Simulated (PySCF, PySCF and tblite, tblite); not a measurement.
# Butane, 2-methyl- (C₅H₁₂): conformers and averaged spectra

Aim: find the conformers of Butane, 2-methyl- (C₅H₁₂) (`CCC(C)C`), weigh them, and average their properties.

Programs: PySCF 2.14.0 with density-fitted response routines of our own, and tblite 0.8.0. All values are computed, except where a source is named. Atoms count from 0 throughout.

### 1 The molecule as given

17 atoms, charge 0, multiplicity 1; geometry from: MMFF94s geometry.

Bonds of the start (Å): C0–C1 1.53, C0–H5 1.10, C0–H6 1.09, C0–H7 1.10, C1–C2 1.53, C1–H8 1.08, C1–H9 1.11, C2–C3 1.54, C2–C4 1.54, C2–H10 1.09, C3–H11 1.10, C3–H12 1.09, C3–H13 1.09, C4–H14 1.10, C4–H15 1.10, C4–H16 1.09.

### 2 GFN2-xTB relaxation, conformer 1

The job: settings as JSON, then the geometry in Å.

```
{"job": {"xc": "GFN2-xTB", "basis": "xTB", "kind": "relax"}, "charge": 0, "multiplicity": 1}
C      2.080300     0.014900     0.026600
C      0.769700    -0.624900    -0.446300
C     -0.465700    -0.087800     0.280100
C     -0.706200     1.408500    -0.014600
C     -1.707800    -0.890100    -0.138400
H      2.111400     1.073700    -0.254700
H      2.928000    -0.479400    -0.441500
H      2.189900    -0.055500     1.117700
H      0.681800    -0.502100    -1.520100
H      0.844300    -1.710100    -0.250400
H     -0.348800    -0.212900     1.357400
H     -1.636700     1.742900     0.465300
H      0.102400     2.015200     0.405000
H     -0.775800     1.592800    -1.084400
H     -1.894400    -0.788800    -1.219700
H     -2.602900    -0.537200     0.394400
H     -1.576300    -1.947100     0.091200
```

On the command line:

```
> OMP_NUM_THREADS=1 python ens_run.py task.json out
```

The driver reads the study from task.json and runs its stages one after another.

The log of the run:

```text
step      E/eV     max force
  0    -457.95271    0.835
  1    -457.97505    0.201
  2    -457.97879    0.148
  3    -457.98078    0.098
  4    -457.98167    0.077
  5    -457.98248    0.078
  6    -457.98310    0.079
  7    -457.98366    0.054
  8    -457.98393    0.040
  9    -457.98408    0.033
 10    -457.98408    0.033
 11    -457.98415    0.030
 12    -457.98439    0.023
 13    -457.98446    0.022
 14    -457.98463    0.027
 15    -457.98468    0.025
 16    -457.98474    0.023
 17    -457.98478    0.019
 18    -457.98484    0.017
 19    -457.98487    0.014
 20    -457.98489    0.010
 21    -457.98491    0.009
 22    -457.98492    0.007
 23    -457.98492    0.007
 24    -457.98493    0.006
 25    -457.98494    0.006
 26    -457.98494    0.007
 27    -457.98496    0.010
 28    -457.98497    0.011
 29    -457.98499    0.009
 30    -457.98501    0.011
 31    -457.98502    0.013
 32    -457.98504    0.014
 33    -457.98506    0.012
 34    -457.98508    0.013
 35    -457.98509    0.012
 36    -457.98511    0.010
 37    -457.98513    0.013
 38    -457.98516    0.014
 39    -457.98519    0.015
 40    -457.98522    0.017
 41    -457.98526    0.015
 42    -457.98530    0.020
 43    -457.98535    0.018
 44    -457.98537    0.010
 45    -457.98539    0.011
 46    -457.98540    0.009
 47    -457.98541    0.010
 48    -457.98543    0.010
 49    -457.98544    0.010
 50    -457.98545    0.011
 51    -457.98546    0.009
 52    -457.98547    0.008
 53    -457.98548    0.008
 54    -457.98549    0.009
 55    -457.98550    0.007
 56    -457.98551    0.009
 57    -457.98552    0.009
 58    -457.98553    0.007
 59    -457.98553    0.005
 60    -457.98554    0.006
 61    -457.98555    0.006
 62    -457.98555    0.006
 63    -457.98555    0.005
 64    -457.98556    0.005
 65    -457.98556    0.005
 66    -457.98556    0.005
 67    -457.98556    0.004
 68    -457.98557    0.004
```

The energy fell by 0.033 eV, and the atoms moved 0.05 Å (root mean square).

GFN2-xTB relaxation, conformer 2:

The job: settings as JSON, then the geometry in Å.

```
{"job": {"xc": "GFN2-xTB", "basis": "xTB", "kind": "relax"}, "charge": 0, "multiplicity": 1}
C      1.844700     0.099800     0.046200
C      0.618200     1.027400     0.025900
C     -0.733700     0.311200    -0.010600
C     -0.928100    -0.495700    -1.300700
C     -0.992200    -0.557900     1.225100
H      1.830600    -0.554300     0.919200
H      2.754500     0.702300     0.079200
H      1.886900    -0.511500    -0.849300
H      0.666100     1.656500     0.929400
H      0.701500     1.695600    -0.821800
H     -1.511400     1.100400    -0.018500
H     -0.257600    -1.368700    -1.323000
H     -1.957900    -0.880900    -1.350000
H     -0.736200     0.110700    -2.181500
H     -0.853200     0.029100     2.139800
H     -0.321900    -1.418600     1.260100
H     -2.017200    -0.933400     1.220600
```

The log of the run:

```text
step      E/eV     max force
  0    -457.93000    0.790
  1    -457.94597    0.197
  2    -457.94811    0.126
  3    -457.95020    0.079
  4    -457.95098    0.078
  5    -457.95195    0.063
  6    -457.95248    0.046
  7    -457.95290    0.041
  8    -457.95310    0.035
  9    -457.95310    0.035
 10    -457.95318    0.027
 11    -457.95341    0.032
 12    -457.95350    0.032
 13    -457.95366    0.032
 14    -457.95376    0.025
 15    -457.95390    0.030
 16    -457.95402    0.030
 17    -457.95412    0.020
 18    -457.95420    0.018
 19    -457.95425    0.016
 20    -457.95429    0.018
 21    -457.95432    0.014
 22    -457.95435    0.012
 23    -457.95437    0.014
 24    -457.95438    0.011
 25    -457.95439    0.007
 26    -457.95440    0.007
 27    -457.95441    0.008
 28    -457.95442    0.008
 29    -457.95443    0.005
 30    -457.95443    0.003
```

The energy fell by 0.024 eV, and the atoms moved 0.02 Å (root mean square).

### 3 DFT optimisation, start 1: PBE0-D3(BJ)/def2-SVP

The job: settings as JSON, then the geometry in Å.

```
{"job": {"kind": "geom", "xc": "PBE0", "basis": "def2-SVP", "d3": "d3bj", "grid": 1, "maxiter": 40}, "charge": 0, "multiplicity": 1}
C      2.075885     0.003756     0.047643
C      0.770401    -0.607368    -0.448401
C     -0.471637    -0.074769     0.274692
C     -0.714078     1.401820    -0.028443
C     -1.698254    -0.893081    -0.125706
H      2.125756     1.065450    -0.179185
H      2.923413    -0.482912    -0.430209
H      2.170684    -0.123951     1.124062
H      0.666801    -0.421861    -1.520091
H      0.816151    -1.689802    -0.304836
H     -0.316905    -0.188276     1.354058
H     -1.622649     1.743714     0.462777
H      0.110440     2.015555     0.323730
H     -0.826476     1.553954    -1.100176
H     -1.879848    -0.802826    -1.194886
H     -2.581929    -0.542004     0.402612
H     -1.554752    -1.945369     0.110012
```

The log of the run:

```text
step      E/eV     max force
  0     -5371.13766   0.8452
  1     -5371.18619   0.2071
  2     -5371.18757   0.0392
  3     -5371.18751   0.0242
```

Wall time 22 s (1 thread of Arm Neoverse V2, shared host); peak memory 0.54 GiB.

Gain 0.050 eV; displacement 0.04 Å root mean square.

### 4 DFT optimisation, start 2: PBE0-D3(BJ)/def2-SVP

The job: settings as JSON, then the geometry in Å.

```
{"job": {"kind": "geom", "xc": "PBE0", "basis": "def2-SVP", "d3": "d3bj", "grid": 1, "maxiter": 40}, "charge": 0, "multiplicity": 1}
C      1.826512     0.096442     0.045504
C      0.617958     1.025936     0.035727
C     -0.745267     0.320799    -0.012586
C     -0.919996    -0.502419    -1.286932
C     -0.983389    -0.551375     1.218139
H      1.811149    -0.556027     0.914300
H      2.741610     0.683894     0.081979
H      1.856309    -0.516934    -0.851035
H      0.649455     1.652461     0.930895
H      0.692579     1.689640    -0.829519
H     -1.506457     1.111200    -0.016394
H     -0.244491    -1.354040    -1.294162
H     -1.938029    -0.880349    -1.352998
H     -0.722434     0.105203    -2.167341
H     -0.833816     0.021933     2.130410
H     -0.306367    -1.401765     1.227844
H     -2.002325    -0.932567     1.216259
```

The log of the run:

```text
step      E/eV     max force
  0     -5371.11766   0.6926
  1     -5371.16221   0.1296
  2     -5371.16291   0.0107
```

Run time: 17 s. Hardware: 1 thread of Arm Neoverse V2, shared host; peak memory 0.53 GiB.

Relaxing gained 0.045 eV and moved the atoms by 0.03 Å on average (rms).

### 5 Shieldings, conformer 1: wB97X-D/pcSseg-1 in chloroform

The job: settings as JSON, then the geometry in Å.

```
{"job": {"xc": "wB97X-D", "basis": "pcSseg-1", "solvent": "chloroform", "kind": "nmr", "pop": true}, "charge": 0, "multiplicity": 1}
C      2.079104     0.017765     0.028200
C      0.773897    -0.622536    -0.420422
C     -0.483502    -0.082512     0.266826
C     -0.703120     1.402670    -0.003670
C     -1.708212    -0.893017    -0.143846
H      2.124085     1.087968    -0.225407
H      2.944355    -0.466422    -0.449115
H      2.211069    -0.069248     1.119346
H      0.657076    -0.504019    -1.513891
H      0.825796    -1.710832    -0.242627
H     -0.343418    -0.210426     1.357224
H     -1.617526     1.764496     0.491283
H      0.132984     2.019411     0.357752
H     -0.814703     1.590124    -1.085152
H     -1.892628    -0.801656    -1.227383
H     -2.614399    -0.546689     0.376888
H     -1.577854    -1.963048     0.081649
```

The log of the run:

```text
coarse grid: 12872 points
cycle   1  E = -197.6248462345  dE =  3.425e-01  |g| = 2.489e-01  |ddm| = 3.251e+00
cycle   2  E = -197.6362662673  dE = -1.142e-02  |g| = 1.655e-01  |ddm| = 3.303e-01
cycle   3  E = -197.6431348132  dE = -6.869e-03  |g| = 2.021e-02  |ddm| = 1.288e-01
cycle   4  E = -197.6432542107  dE = -1.194e-04  |g| = 5.744e-03  |ddm| = 2.627e-02
cycle   5  E = -197.6432619046  dE = -7.694e-06  |g| = 1.123e-03  |ddm| = 5.002e-03
final grid: 120504 points
cycle   6  E = -197.6780867586  dE = -2.035e-04  |g| = 3.665e-03  |ddm| = 3.986e-02
cycle   7  E = -197.6780903394  dE = -3.581e-06  |g| = 2.307e-03  |ddm| = 8.144e-03
cycle   8  E = -197.6780915785  dE = -1.239e-06  |g| = 5.300e-04  |ddm| = 2.104e-03
cycle   9  E = -197.6780916800  dE = -1.015e-07  |g| = 7.693e-05  |ddm| = 1.070e-03
cycle  10  E = -197.6780916819  dE = -1.905e-09  |g| = 3.647e-05  |ddm| = 1.655e-04
cycle  11  E = -197.6780916823  dE = -3.691e-10  |g| = 4.392e-06  |ddm| = 5.514e-05
converged SCF energy = -197.6780916823

GIAO shielding tensors (ppm)
atom      isotropic    diamagn.    paramagn.     s11        s22        s33       span
  0 C      170.546     246.254     -75.709    158.403    168.334    184.900     26.497
  1 C      151.190     248.240     -97.050    138.838    143.613    171.118     32.280
  2 C      153.472     245.680     -92.208    144.405    153.800    162.210     17.805
  3 C      163.607     248.335     -84.729    148.836    157.355    184.630     35.794
  4 C      158.816     247.059     -88.243    139.245    151.041    186.162     46.917
  5 H       30.252      30.298      -0.045     25.439     29.822     35.496     10.058
  6 H       30.289      28.192       2.097     25.674     27.515     37.679     12.006
  7 H       30.661      29.933       0.728     26.549     28.496     36.939     10.390
  8 H       30.614      32.268      -1.654     26.603     30.336     34.904      8.300
  9 H       30.100      32.095      -1.995     24.750     30.225     35.325     10.575
 10 H       30.289      32.962      -2.673     27.188     28.471     35.209      8.021
 11 H       30.447      30.381       0.066     26.252     28.072     37.018     10.766
 12 H       30.029      31.258      -1.229     24.892     29.380     35.814     10.922
 13 H       31.016      31.101      -0.085     27.961     28.482     36.606      8.646
 14 H       30.675      30.402       0.273     27.488     28.637     35.900      8.412
 15 H       30.313      29.707       0.606     26.016     27.887     37.037     11.020
 16 H       30.339      30.098       0.241     26.045     28.094     36.877     10.832
```

Run time: 20 s. Hardware: 1 thread of Arm Neoverse V2, shared host; peak memory 0.84 GiB.

In short: HOMO -10.62 eV, LUMO 3.39 eV; dipole 0.09 D.

Orbitals, density, ELF and potential are computed afterwards from the orbital file.

Frontier orbitals at wB97X-D/pcSseg-1, with the share of their density that lies nearest to each atom:

| orbital | energy (eV) | lies on |
| --- | --- | --- |
| HOMO | -10.62 | C1, C2 about 18 % each; H10 16 %; H8 10 % |
| LUMO | 3.39 | H9, H10, H11 about 9 % each; 6 H atoms about 7 % each; H5, H6, H14 about 6 % each |

ELF in a plane through or near 8 of the atoms.

Values, 10 rows by 14 columns:
```
0.00 0.00 0.00 0.00 0.00 0.00 0.00 0.00 0.00 0.00 0.00 0.00 0.00 0.00
0.00 0.00 0.00 0.00 0.00 0.00 0.05 0.03 0.01 0.01 0.00 0.00 0.00 0.00
0.00 0.00 0.00 0.00 0.00 0.10 0.99 0.81 0.47 0.94 0.28 0.00 0.00 0.00
0.00 0.00 0.00 0.56 0.93 0.03 0.97 0.85 0.73 0.98 0.41 0.00 0.00 0.00
0.00 0.00 0.02 0.43 0.95 0.57 0.08 0.84 0.77 0.04 0.25 0.22 0.00 0.00
0.00 0.00 0.42 0.84 0.55 0.85 0.72 0.59 0.87 0.59 0.97 0.91 0.01 0.00
0.00 0.00 0.67 0.97 0.34 0.47 0.92 0.28 0.51 0.64 0.42 0.14 0.00 0.00
0.00 0.00 0.01 0.07 0.01 0.91 1.00 0.37 0.79 0.99 0.66 0.01 0.00 0.00
0.00 0.00 0.00 0.00 0.00 0.06 0.26 0.01 0.03 0.32 0.03 0.00 0.00 0.00
0.00 0.00 0.00 0.00 0.00 0.00 0.00 0.00 0.00 0.00 0.00 0.00 0.00 0.00
```
The map spans 11.0 Å across and 9.3 Å up, centred on the molecule. Atoms in the plane (x, y in Å): C0 (-2.1, -0.1), C2 (0.5, 0.0), C3 (0.6, 1.4), C4 (1.8, -0.8), H9 (-0.7, -1.8), H11 (1.5, 1.9), H12 (-0.3, 2.0), H16 (1.7, -1.8).

log10 of the density (e/Å³) in the same plane.

Ten even steps from ' ' (-4.0) to '@' (1.3):
```
                                                        
                          ......                        
                    ..::::----::::::::....              
                  ..::--============----::..            
            ....::::--==++**++++++++++==--::            
        ..::::------==++############**++==::..          
        ..--==++++++==++####%%%%%%##**++==::..          
      ..::--++******++++**####%%####**++==--::..        
    ..::--==++######**++++**######**++++++==--::..      
    ..::--++**##%%%%##****####%%##********++==--..      
    ::--==++####@@@@########%%%%##########**++--::..    
    ::--==**############%%########%%@@%%##**++--::..    
    ..::==++**********######******######**++==--..      
    ....--========++**####**++++**######++==--::..      
        ..::------==++******++==++******++--::..        
            ....::--==========--====++==--::..          
                ....::------::::::------::..            
                    ......................              
                                                        
                                                        
```
The map spans 11.0 Å across and 9.3 Å up, centred on the molecule. Atoms in the plane (x, y in Å): C0 (-2.1, -0.1), C2 (0.5, 0.0), C3 (0.6, 1.4), C4 (1.8, -0.8), H9 (-0.7, -1.8), H11 (1.5, 1.9), H12 (-0.3, 2.0), H16 (1.7, -1.8).

On the surface of density 0.002 e/bohr³ the electrostatic potential runs from -0.10 to 0.47 V.

### 6 Single-point energy, conformer 1: CAM-B3LYP/def2-TZVP in chloroform

Changed since step 5:

```diff
@@ -1,2 +1,2 @@
-{"job": {"xc": "wB97X-D", "basis": "pcSseg-1", "solvent": "chloroform", "kind": "nmr", "pop": true}, "charge": 0, "multiplicity": 1}
+{"job": {"xc": "CAM-B3LYP", "basis": "def2-TZVP", "solvent": "chloroform", "kind": "sp"}, "charge": 0, "multiplicity": 1}
 C      2.079104     0.017765     0.028200
```

The log of the run:

```text
coarse grid: 12872 points
cycle   1  E = -197.6913503496  dE =  2.761e-01  |g| = 3.300e-01  |ddm| = 2.633e+00
cycle   2  E = -197.7016054750  dE = -1.026e-02  |g| = 2.760e-01  |ddm| = 4.340e-01
cycle   3  E = -197.7205228206  dE = -1.892e-02  |g| = 2.269e-02  |ddm| = 2.067e-01
cycle   4  E = -197.7206477630  dE = -1.249e-04  |g| = 1.042e-02  |ddm| = 2.706e-02
cycle   5  E = -197.7206720117  dE = -2.425e-05  |g| = 1.864e-03  |ddm| = 7.499e-03
cycle   6  E = -197.7206728423  dE = -8.306e-07  |g| = 2.411e-04  |ddm| = 1.733e-03
final grid: 120504 points
cycle   7  E = -197.7141324570  dE = -5.143e-05  |g| = 4.370e-03  |ddm| = 4.758e-02
cycle   8  E = -197.7141335818  dE = -1.125e-06  |g| = 3.792e-03  |ddm| = 7.387e-03
cycle   9  E = -197.7141370863  dE = -3.505e-06  |g| = 2.179e-04  |ddm| = 2.640e-03
cycle  10  E = -197.7141370973  dE = -1.100e-08  |g| = 1.173e-04  |ddm| = 5.634e-04
cycle  11  E = -197.7141371005  dE = -3.180e-09  |g| = 2.175e-05  |ddm| = 9.787e-05
cycle  12  E = -197.7141371006  dE = -1.233e-10  |g| = 2.969e-06  |ddm| = 3.678e-05
converged SCF energy = -197.7141371006
```

It took 15 s on 1 thread of Arm Neoverse V2, shared host; peak memory 0.98 GiB.

Key values: HOMO -10.08 eV, LUMO 2.07 eV; dipole 0.12 D.

(Continued in part 2 of 3.)
